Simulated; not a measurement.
CH$_{6}$Si, charge -1, doublet, at the geometry of the source list (a state made from the parent by changing its charge; the spin is typed, not shown lowest) (a gas-phase anion, which may not be bound at this level). Base run: the program with PBE/def2-SVP.

Here is a job for the program.
Input:
```yaml
crystal:
  periodic: [false, false, false]
  atoms:
    - {symbol: Si, position_ang: [-0.90600000, 0.10350000, -0.02030000]}
    - {symbol: C, position_ang: [0.97630000, -0.11150000, 0.02190000]}
    - {symbol: H, position_ang: [-1.47950000, -0.79850000, -1.02150000]}
    - {symbol: H, position_ang: [-1.23290000, 1.48800000, -0.36840000]}
    - {symbol: H, position_ang: [-1.46450000, -0.21230000, 1.29620000]}
    - {symbol: H, position_ang: [1.25200000, -1.13100000, 0.27800000]}
    - {symbol: H, position_ang: [1.43280000, 0.54590000, 0.75700000]}
    - {symbol: H, position_ang: [1.42180000, 0.11590000, -0.94280000]}
basis:
  gaussian:
    orbitals: def2-SVP
hamiltonian:
  xc: pbe
total_charge: -1
magnetization: {spin_polarized: true, initial_magnetization: 1}
```

The bond that is stretched is that between atoms 6 and 2. A test that says stable can miss a lower solution.

Variants of this job, named by their change:

| change | ΔE vs base (kcal/mol) | <S^2> | stability test says |
|---|---|---|---|
| base | 0.000 | 0.751 | minimum |
| spin_polarized = on; lower_state_search = off | 0.000 | 0.751 | undecided (no full test) |
| spin_polarized = on; lower_state_search = standard | 0.000 | 0.751 | minimum |
| bond × 1.25 | 6.71 | 0.752 | minimum |
| spin_polarized = on; lower_state_search = off; bond × 1.25 | 6.71 | 0.752 | undecided (no full test) |
| spin_polarized = on; lower_state_search = standard; bond × 1.25 | 6.71 | 0.752 | minimum |
| bond × 1.5 | 15.27 | 0.753 | minimum |
| spin_polarized = on; lower_state_search = off; bond × 1.5 | 15.27 | 0.753 | undecided (no full test) |
| spin_polarized = on; lower_state_search = standard; bond × 1.5 | 15.27 | 0.753 | minimum |
| bond × 1.8 | 18.08 | 0.753 | minimum |
| spin_polarized = on; lower_state_search = off; bond × 1.8 | 18.08 | 0.753 | undecided (no full test) |
| spin_polarized = on; lower_state_search = standard; bond × 1.8 | 18.08 | 0.753 | minimum |
| bond × 2.2 | 20.32 | 0.754 | minimum |
| spin_polarized = on; lower_state_search = off; bond × 2.2 | 20.32 | 0.754 | undecided (no full test) |
| spin_polarized = on; lower_state_search = standard; bond × 2.2 | 20.32 | 0.754 | minimum |
| bond × 3.0 | 23.82 | 0.754 | minimum |
| spin_polarized = on; lower_state_search = off; bond × 3.0 | 23.82 | 0.754 | undecided (no full test) |
| spin_polarized = on; lower_state_search = standard; bond × 3.0 | 23.82 | 0.754 | minimum |

A gas-phase anion may not be bound at this level; its values then depend on the basis.

On stretching, the SCF can end on different states; <S^2> shows the spin contamination of each.
